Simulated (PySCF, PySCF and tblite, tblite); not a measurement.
# C5H9F: a scan of pseudorotation, part 2 of 4

PySCF and tblite. Atoms count from 0. Earlier steps stand in the parts before.

## 8. Shieldings, coordinate held at 288: BHandHLYP/pcSseg-1

The job: settings as JSON, then the geometry in Å.

```
{"job": {"kind": "nmr", "xc": "BHandHLYP", "basis": "pcSseg-1", "every": 2, "pop": false}, "charge": 0, "multiplicity": 1}
F     -2.388863     0.158084     0.660384
C     -1.243201     0.109066    -0.105719
C     -0.269024     1.219737     0.272312
C      1.067014     0.711427    -0.265252
C      1.004424    -0.824320    -0.149394
C     -0.460010    -1.178291     0.150647
H     -1.574512     0.192817    -1.147473
H     -0.246667     1.300631     1.360068
H     -0.551584     2.186116    -0.141262
H      1.175396     1.003293    -1.310633
H      1.908287     1.127772     0.285991
H      1.336706    -1.291233    -1.075651
H      1.654108    -1.182040     0.648378
H     -0.824167    -2.005404    -0.456179
H     -0.589153    -1.447132     1.199548
```

The log of the run:

```text
coarse grid: 12096 points
cycle   1  E = -295.5053003619  dE =  8.459e-01  |g| = 5.073e-01  |ddm| = 3.247e+00
cycle   2  E = -295.5182989292  dE = -1.300e-02  |g| = 5.075e-01  |ddm| = 6.675e-01
cycle   3  E = -295.5562748834  dE = -3.798e-02  |g| = 4.563e-02  |ddm| = 3.436e-01
cycle   4  E = -295.5565670006  dE = -2.921e-04  |g| = 2.448e-02  |ddm| = 4.381e-02
cycle   5  E = -295.5567033107  dE = -1.363e-04  |g| = 3.619e-03  |ddm| = 2.191e-02
cycle   6  E = -295.5567063715  dE = -3.061e-06  |g| = 4.887e-04  |ddm| = 3.463e-03
final grid: 115992 points
cycle   7  E = -295.5930708703  dE = -1.944e-05  |g| = 3.758e-03  |ddm| = 1.353e-02
cycle   8  E = -295.5930707992  dE =  7.107e-08  |g| = 3.996e-03  |ddm| = 5.815e-03
cycle   9  E = -295.5930740336  dE = -3.234e-06  |g| = 2.757e-04  |ddm| = 2.863e-03
cycle  10  E = -295.5930740424  dE = -8.773e-09  |g| = 1.556e-04  |ddm| = 3.151e-04
cycle  11  E = -295.5930740466  dE = -4.203e-09  |g| = 1.359e-05  |ddm| = 1.139e-04
cycle  12  E = -295.5930740467  dE = -4.218e-11  |g| = 2.814e-06  |ddm| = 1.588e-05
converged SCF energy = -295.5930740467

GIAO shielding tensors (ppm)
atom      isotropic    diamagn.    paramagn.     s11        s22        s33       span
  0 F      398.615     471.843     -73.229    375.185    397.044    423.615     48.430
  1 C       89.964     242.636    -152.672     42.799     80.964    146.129    103.330
  2 C      150.754     247.403     -96.649    125.501    156.105    170.658     45.157
  3 C      163.658     246.926     -83.268    137.570    173.789    179.616     42.047
  4 C      164.950     246.577     -81.627    137.791    175.281    181.777     43.986
  5 C      153.017     247.444     -94.427    123.873    159.124    176.055     52.181
  6 H       26.880      30.153      -3.273     24.087     27.220     29.334      5.247
  7 H       30.190      30.623      -0.433     26.667     28.499     35.403      8.736
  8 H       29.863      29.780       0.083     25.851     27.557     36.181     10.330
  9 H       30.436      30.565      -0.129     25.438     28.509     37.361     11.923
 10 H       30.100      29.825       0.275     25.535     27.685     37.081     11.545
 11 H       30.312      30.123       0.189     25.212     28.289     37.434     12.222
 12 H       30.025      30.044      -0.019     25.204     28.036     36.834     11.630
 13 H       29.767      29.751       0.016     25.507     27.852     35.942     10.435
 14 H       30.106      30.354      -0.248     26.044     28.643     35.631      9.586
```

It took 13 s on 1 thread of Arm Neoverse V1, shared host; peak memory 0.75 GiB.

This run: HOMO -10.30 eV, LUMO 1.85 eV; dipole 2.06 D.

## 9. Shieldings, coordinate held at 35.9: BHandHLYP/pcSseg-1

The job: settings as JSON, then the geometry in Å.

```
{"job": {"kind": "nmr", "xc": "BHandHLYP", "basis": "pcSseg-1", "every": 2, "pop": false}, "charge": 0, "multiplicity": 1}
F     -1.544218    -0.028342     1.572164
C     -1.242018     0.092634     0.225599
C     -0.272519     1.263090     0.016355
C      1.105768     0.638174    -0.262321
C      0.959410    -0.839265     0.108130
C     -0.493287    -1.152008    -0.241311
H     -2.207775     0.232043    -0.272065
H     -0.259291     1.868971     0.921767
H     -0.600853     1.894363    -0.807715
H      1.347351     0.730413    -1.322047
H      1.895415     1.125015     0.306973
H      1.664546    -1.473797    -0.425992
H      1.111188    -0.973346     1.179656
H     -0.615104    -1.259722    -1.319272
H     -0.868308    -2.047579     0.251375
```

The log of the run:

```text
coarse grid: 12096 points
cycle   1  E = -295.5052843731  dE =  8.476e-01  |g| = 5.190e-01  |ddm| = 3.231e+00
cycle   2  E = -295.5165804082  dE = -1.130e-02  |g| = 5.322e-01  |ddm| = 6.425e-01
cycle   3  E = -295.5591544359  dE = -4.257e-02  |g| = 4.423e-02  |ddm| = 3.307e-01
cycle   4  E = -295.5594376238  dE = -2.832e-04  |g| = 2.359e-02  |ddm| = 4.296e-02
cycle   5  E = -295.5595626081  dE = -1.250e-04  |g| = 3.866e-03  |ddm| = 2.043e-02
cycle   6  E = -295.5595660059  dE = -3.398e-06  |g| = 5.651e-04  |ddm| = 3.678e-03
final grid: 115992 points
cycle   7  E = -295.5954819872  dE = -2.018e-05  |g| = 3.895e-03  |ddm| = 1.331e-02
cycle   8  E = -295.5954819351  dE =  5.205e-08  |g| = 4.124e-03  |ddm| = 5.777e-03
cycle   9  E = -295.5954853054  dE = -3.370e-06  |g| = 2.476e-04  |ddm| = 2.790e-03
cycle  10  E = -295.5954853119  dE = -6.523e-09  |g| = 1.620e-04  |ddm| = 2.924e-04
cycle  11  E = -295.5954853167  dE = -4.768e-09  |g| = 1.308e-05  |ddm| = 1.185e-04
cycle  12  E = -295.5954853167  dE = -3.661e-11  |g| = 1.811e-06  |ddm| = 1.552e-05
converged SCF energy = -295.5954853167

GIAO shielding tensors (ppm)
atom      isotropic    diamagn.    paramagn.     s11        s22        s33       span
  0 F      377.550     475.416     -97.865    305.037    383.681    443.933    138.896
  1 C       89.970     242.399    -152.429     58.561     81.965    129.385     70.824
  2 C      151.057     247.228     -96.171    126.836    150.406    175.930     49.093
  3 C      159.641     246.302     -86.661    132.750    169.752    176.420     43.669
  4 C      159.211     246.168     -86.957    133.997    169.618    174.019     40.022
  5 C      148.225     247.475     -99.249    129.778    150.766    164.132     34.354
  6 H       26.800      29.582      -2.782     23.352     26.329     30.719      7.367
  7 H       29.851      29.648       0.203     25.372     28.184     35.998     10.626
  8 H       29.910      29.969      -0.060     25.012     28.235     36.483     11.471
  9 H       30.519      30.411       0.108     25.234     28.564     37.758     12.525
 10 H       29.923      29.664       0.259     25.232     27.419     37.119     11.887
 11 H       30.217      29.815       0.403     25.423     27.527     37.702     12.279
 12 H       30.105      30.487      -0.382     25.956     27.760     36.600     10.644
 13 H       30.681      30.847      -0.165     26.318     28.320     37.405     11.087
 14 H       29.768      29.651       0.117     25.835     27.160     36.309     10.474
```

It took 13 s on 1 thread of Arm Neoverse V1, shared host; peak memory 0.75 GiB.

Key values: HOMO -10.37 eV, LUMO 1.93 eV; dipole 1.94 D.

## 10. Shieldings, coordinate held at 108.1: BHandHLYP/pcSseg-1

The job: settings as JSON, then the geometry in Å.

```
{"job": {"kind": "nmr", "xc": "BHandHLYP", "basis": "pcSseg-1", "every": 2, "pop": false}, "charge": 0, "multiplicity": 1}
F     -1.318783     0.189019     1.673480
C     -1.222356     0.141754     0.293898
C     -0.288216     1.240519    -0.196413
C      1.111675     0.660661     0.019818
C      0.962886    -0.864527    -0.132698
C     -0.547584    -1.156807    -0.139112
H     -2.249772     0.241839    -0.072766
H     -0.443529     2.169319     0.349863
H     -0.480645     1.416864    -1.254880
H      1.832510     1.074049    -0.683450
H      1.448356     0.901639     1.028223
H      1.420695    -1.211360    -1.058866
H      1.454321    -1.378614     0.691195
H     -0.891200    -1.417427    -1.139319
H     -0.814671    -1.967149     0.537517
```

The log of the run:

```text
coarse grid: 12096 points
cycle   1  E = -295.5055135627  dE =  8.416e-01  |g| = 5.168e-01  |ddm| = 3.234e+00
cycle   2  E = -295.5169020386  dE = -1.139e-02  |g| = 5.285e-01  |ddm| = 6.485e-01
cycle   3  E = -295.5589623844  dE = -4.206e-02  |g| = 4.442e-02  |ddm| = 3.360e-01
cycle   4  E = -295.5592510177  dE = -2.886e-04  |g| = 2.293e-02  |ddm| = 4.243e-02
cycle   5  E = -295.5593684984  dE = -1.175e-04  |g| = 4.009e-03  |ddm| = 2.023e-02
cycle   6  E = -295.5593721334  dE = -3.635e-06  |g| = 5.728e-04  |ddm| = 3.800e-03
final grid: 115992 points
cycle   7  E = -295.5950379014  dE = -1.990e-05  |g| = 4.027e-03  |ddm| = 1.595e-02
cycle   8  E = -295.5950379044  dE = -2.954e-09  |g| = 4.228e-03  |ddm| = 6.208e-03
cycle   9  E = -295.5950415585  dE = -3.654e-06  |g| = 2.580e-04  |ddm| = 2.973e-03
cycle  10  E = -295.5950415658  dE = -7.308e-09  |g| = 1.651e-04  |ddm| = 3.021e-04
cycle  11  E = -295.5950415706  dE = -4.774e-09  |g| = 1.381e-05  |ddm| = 1.234e-04
cycle  12  E = -295.5950415706  dE = -4.525e-11  |g| = 2.316e-06  |ddm| = 1.798e-05
converged SCF energy = -295.5950415706

GIAO shielding tensors (ppm)
atom      isotropic    diamagn.    paramagn.     s11        s22        s33       span
  0 F      388.912     475.717     -86.806    327.706    403.368    435.662    107.956
  1 C       88.822     241.715    -152.893     61.005     80.953    124.508     63.504
  2 C      149.577     247.485     -97.909    128.766    149.432    170.532     41.765
  3 C      161.307     245.670     -84.364    130.966    173.497    179.457     48.492
  4 C      162.808     245.702     -82.894    132.217    175.763    180.445     48.228
  5 C      150.964     247.203     -96.238    128.095    149.863    174.935     46.840
  6 H       26.848      29.579      -2.731     23.224     26.518     30.802      7.577
  7 H       29.786      29.648       0.138     25.744     27.272     36.343     10.599
  8 H       30.591      30.729      -0.138     26.149     28.246     37.377     11.228
  9 H       30.130      29.735       0.395     25.125     27.925     37.339     12.214
 10 H       29.870      30.174      -0.304     25.160     27.747     36.704     11.544
 11 H       30.210      29.924       0.286     24.848     28.333     37.448     12.599
 12 H       29.885      29.860       0.025     24.953     27.717     36.985     12.031
 13 H       30.345      30.422      -0.077     25.436     28.434     37.165     11.728
 14 H       29.733      29.474       0.259     25.467     27.623     36.110     10.643
```

It took 13 s on 1 thread of Arm Neoverse V1, shared host; peak memory 0.75 GiB.

In short: HOMO -10.26 eV, LUMO 1.88 eV; dipole 1.93 D.

## 11. Shieldings, coordinate held at 179.9: BHandHLYP/pcSseg-1

The job: settings as JSON, then the geometry in Å.

```
{"job": {"kind": "nmr", "xc": "BHandHLYP", "basis": "pcSseg-1", "every": 2, "pop": false}, "charge": 0, "multiplicity": 1}
F     -1.928506     0.194180     1.304229
C     -1.260041     0.056617     0.099692
C     -0.307773     1.241355    -0.114522
C      1.093051     0.677458     0.126498
C      0.981035    -0.756516    -0.384715
C     -0.386077    -1.204941     0.131143
H     -2.048580     0.013680    -0.658962
H     -0.557836     2.056181     0.562758
H     -0.398579     1.601500    -1.139530
H      1.863544     1.251256    -0.385517
H      1.315475     0.671179     1.194390
H      0.990181    -0.764079    -1.475907
H      1.787061    -1.395569    -0.028289
H     -0.812150    -2.017849    -0.454094
H     -0.307674    -1.532224     1.168401
```

The log of the run:

```text
coarse grid: 12096 points
cycle   1  E = -295.5040463348  dE =  8.499e-01  |g| = 5.192e-01  |ddm| = 3.232e+00
cycle   2  E = -295.5158510572  dE = -1.180e-02  |g| = 5.298e-01  |ddm| = 6.322e-01
cycle   3  E = -295.5577954466  dE = -4.194e-02  |g| = 4.398e-02  |ddm| = 3.214e-01
cycle   4  E = -295.5580722645  dE = -2.768e-04  |g| = 2.430e-02  |ddm| = 4.344e-02
cycle   5  E = -295.5582059721  dE = -1.337e-04  |g| = 3.649e-03  |ddm| = 2.075e-02
cycle   6  E = -295.5582090309  dE = -3.059e-06  |g| = 5.347e-04  |ddm| = 3.484e-03
final grid: 115992 points
cycle   7  E = -295.5943694980  dE = -1.896e-05  |g| = 3.885e-03  |ddm| = 1.309e-02
cycle   8  E = -295.5943694404  dE =  5.765e-08  |g| = 4.119e-03  |ddm| = 5.746e-03
cycle   9  E = -295.5943728788  dE = -3.438e-06  |g| = 2.676e-04  |ddm| = 2.802e-03
cycle  10  E = -295.5943728870  dE = -8.177e-09  |g| = 1.569e-04  |ddm| = 2.912e-04
cycle  11  E = -295.5943728912  dE = -4.257e-09  |g| = 1.454e-05  |ddm| = 1.098e-04
cycle  12  E = -295.5943728913  dE = -4.411e-11  |g| = 2.673e-06  |ddm| = 1.586e-05
converged SCF energy = -295.5943728913

GIAO shielding tensors (ppm)
atom      isotropic    diamagn.    paramagn.     s11        s22        s33       span
  0 F      376.008     473.942     -97.934    331.708    380.292    416.024     84.316
  1 C       90.662     242.567    -151.905     52.066     82.870    137.051     84.986
  2 C      148.906     247.348     -98.442    123.979    154.172    168.567     44.588
  3 C      158.644     246.456     -87.812    137.859    164.583    173.491     35.632
  4 C      156.951     246.905     -89.954    131.434    164.592    174.826     43.392
  5 C      148.787     247.480     -98.693    122.575    153.759    170.026     47.451
  6 H       26.748      29.650      -2.902     23.769     26.322     30.154      6.385
  7 H       29.777      29.535       0.241     25.829     27.616     35.885     10.057
  8 H       30.243      30.522      -0.278     25.514     28.530     36.687     11.173
  9 H       30.269      29.872       0.397     25.600     27.456     37.753     12.152
 10 H       30.232      30.678      -0.446     26.161     27.910     36.626     10.465
 11 H       30.733      30.826      -0.093     26.172     28.430     37.596     11.423
 12 H       30.047      29.792       0.254     25.476     27.247     37.417     11.941
 13 H       29.610      29.700      -0.089     25.288     27.747     35.797     10.509
 14 H       30.101      30.221      -0.119     25.959     28.602     35.744      9.785
```

Wall time 14 s (1 thread of Arm Neoverse V1, shared host); peak memory 0.75 GiB.

This run: HOMO -10.36 eV, LUMO 1.94 eV; dipole 2.01 D.

## 12. Shieldings, coordinate held at 252: BHandHLYP/pcSseg-1

The job: settings as JSON, then the geometry in Å.

```
{"job": {"kind": "nmr", "xc": "BHandHLYP", "basis": "pcSseg-1", "every": 2, "pop": false}, "charge": 0, "multiplicity": 1}
F     -2.394878     0.145664     0.646135
C     -1.245232     0.065278    -0.111349
C     -0.303690     1.233509     0.180308
C      1.103138     0.701316    -0.132190
C      0.966335    -0.825985    -0.287417
C     -0.423714    -1.169414     0.243568
H     -1.573987     0.049268    -1.157036
H     -0.399783     1.485294     1.237086
H     -0.555563     2.118023    -0.401956
H      1.493154     1.145009    -1.047481
H      1.791894     0.951806     0.673329
H      1.035013    -1.101712    -1.340356
H      1.746745    -1.361590     0.250226
H     -0.828384    -2.083425    -0.187619
H     -0.410913    -1.271904     1.329605
```

The log of the run:

```text
coarse grid: 12096 points
cycle   1  E = -295.5053111852  dE =  8.468e-01  |g| = 5.070e-01  |ddm| = 3.246e+00
cycle   2  E = -295.5183331903  dE = -1.302e-02  |g| = 5.071e-01  |ddm| = 6.679e-01
cycle   3  E = -295.5562453123  dE = -3.791e-02  |g| = 4.568e-02  |ddm| = 3.439e-01
cycle   4  E = -295.5565379530  dE = -2.926e-04  |g| = 2.449e-02  |ddm| = 4.382e-02
cycle   5  E = -295.5566743715  dE = -1.364e-04  |g| = 3.623e-03  |ddm| = 2.195e-02
cycle   6  E = -295.5566774378  dE = -3.066e-06  |g| = 4.882e-04  |ddm| = 3.461e-03
final grid: 115992 points
cycle   7  E = -295.5930857345  dE = -2.083e-05  |g| = 3.799e-03  |ddm| = 1.375e-02
cycle   8  E = -295.5930856571  dE =  7.740e-08  |g| = 4.054e-03  |ddm| = 5.846e-03
cycle   9  E = -295.5930889471  dE = -3.290e-06  |g| = 2.729e-04  |ddm| = 2.896e-03
cycle  10  E = -295.5930889557  dE = -8.555e-09  |g| = 1.591e-04  |ddm| = 3.103e-04
cycle  11  E = -295.5930889602  dE = -4.478e-09  |g| = 1.398e-05  |ddm| = 1.178e-04
cycle  12  E = -295.5930889602  dE = -4.366e-11  |g| = 2.791e-06  |ddm| = 1.606e-05
converged SCF energy = -295.5930889602

GIAO shielding tensors (ppm)
atom      isotropic    diamagn.    paramagn.     s11        s22        s33       span
  0 F      399.048     471.820     -72.772    375.408    397.457    424.279     48.871
  1 C       90.000     242.659    -152.659     42.819     80.812    146.370    103.550
  2 C      153.037     247.504     -94.467    124.175    159.034    175.902     51.727
  3 C      164.992     246.626     -81.635    138.001    175.245    181.729     43.728
  4 C      163.723     246.963     -83.240    137.915    173.743    179.511     41.597
  5 C      150.730     247.441     -96.711    125.728    155.993    170.470     44.742
  6 H       26.897      30.172      -3.275     24.080     27.274     29.337      5.258
  7 H       30.111      30.360      -0.249     26.071     28.632     35.632      9.561
  8 H       29.773      29.744       0.028     25.517     27.846     35.955     10.437
  9 H       30.308      30.119       0.189     25.214     28.282     37.429     12.215
 10 H       30.032      30.050      -0.018     25.216     28.036     36.844     11.627
 11 H       30.445      30.584      -0.139     25.464     28.502     37.368     11.903
 12 H       30.105      29.838       0.266     25.544     27.680     37.090     11.546
 13 H       29.864      29.791       0.073     25.855     27.544     36.194     10.339
 14 H       30.198      30.651      -0.453     26.705     28.487     35.401      8.696
```

It took 14 s on 1 thread of Arm Neoverse V1, shared host; peak memory 0.75 GiB.

Key values: HOMO -10.29 eV, LUMO 1.85 eV; dipole 2.06 D.

## 13. Shieldings, coordinate held at 324.1: BHandHLYP/pcSseg-1

The job: settings as JSON, then the geometry in Å.

```
{"job": {"kind": "nmr", "xc": "BHandHLYP", "basis": "pcSseg-1", "every": 2, "pop": false}, "charge": 0, "multiplicity": 1}
F     -2.255208     0.124965     0.926004
C     -1.252781     0.129228    -0.023996
C     -0.231058     1.227093     0.266141
C      1.050003     0.684032    -0.355776
C      1.020085    -0.806185    -0.004967
C     -0.468052    -1.191726     0.004140
H     -1.760226     0.286289    -0.982340
H     -0.122768     1.320038     1.347555
H     -0.529085     2.192340    -0.139443
H      1.017838     0.817074    -1.438492
H      1.940546     1.180225     0.025793
H      1.589252    -1.402530    -0.715844
H      1.454183    -0.958552     0.983755
H     -0.726431    -1.810080    -0.854594
H     -0.732154    -1.744085     0.905035
```

The log of the run:

```text
coarse grid: 12096 points
cycle   1  E = -295.5053801803  dE =  8.471e-01  |g| = 5.126e-01  |ddm| = 3.241e+00
cycle   2  E = -295.5179751630  dE = -1.259e-02  |g| = 5.168e-01  |ddm| = 6.484e-01
cycle   3  E = -295.5575762316  dE = -3.960e-02  |g| = 4.477e-02  |ddm| = 3.303e-01
cycle   4  E = -295.5578592627  dE = -2.830e-04  |g| = 2.452e-02  |ddm| = 4.362e-02
cycle   5  E = -295.5579959340  dE = -1.367e-04  |g| = 3.583e-03  |ddm| = 2.139e-02
cycle   6  E = -295.5579989160  dE = -2.982e-06  |g| = 5.042e-04  |ddm| = 3.453e-03
final grid: 115992 points
cycle   7  E = -295.5932914006  dE = -1.897e-05  |g| = 3.877e-03  |ddm| = 1.599e-02
cycle   8  E = -295.5932912812  dE =  1.194e-07  |g| = 4.150e-03  |ddm| = 5.856e-03
cycle   9  E = -295.5932947248  dE = -3.444e-06  |g| = 2.691e-04  |ddm| = 2.869e-03
cycle  10  E = -295.5932947334  dE = -8.613e-09  |g| = 1.526e-04  |ddm| = 3.068e-04
cycle  11  E = -295.5932947375  dE = -4.097e-09  |g| = 1.393e-05  |ddm| = 1.121e-04
cycle  12  E = -295.5932947375  dE = -4.377e-11  |g| = 2.691e-06  |ddm| = 1.535e-05
converged SCF energy = -295.5932947375

GIAO shielding tensors (ppm)
atom      isotropic    diamagn.    paramagn.     s11        s22        s33       span
  0 F      388.794     472.527     -83.732    372.329    391.118    402.937     30.608
  1 C       89.571     242.688    -153.117     44.596     81.947    142.169     97.572
  2 C      149.418     247.386     -97.968    124.858    156.804    166.592     41.734
  3 C      159.699     247.066     -87.367    134.121    170.436    174.541     40.420
  4 C      160.890     246.336     -85.446    136.493    169.594    176.583     40.089
  5 C      153.353     247.379     -94.025    121.823    160.592    177.645     55.821
  6 H       26.761      29.910      -3.149     24.092     26.648     29.542      5.450
  7 H       30.199      30.549      -0.350     26.678     28.509     35.410      8.732
  8 H       29.779      29.753       0.026     25.752     27.545     36.041     10.289
  9 H       30.616      30.864      -0.247     26.124     28.434     37.290     11.166
 10 H       30.146      29.844       0.301     25.618     27.393     37.427     11.809
 11 H       30.263      29.886       0.378     25.467     27.824     37.498     12.030
 12 H       30.041      30.429      -0.388     25.322     28.187     36.613     11.291
 13 H       29.761      30.006      -0.245     25.045     28.314     35.924     10.879
 14 H       29.956      29.869       0.087     25.759     28.342     35.766     10.008
```

It took 14 s on 1 thread of Arm Neoverse V1, shared host; peak memory 0.75 GiB.

In short: HOMO -10.29 eV, LUMO 1.88 eV; dipole 2.05 D.

[end of part 2 of 4]
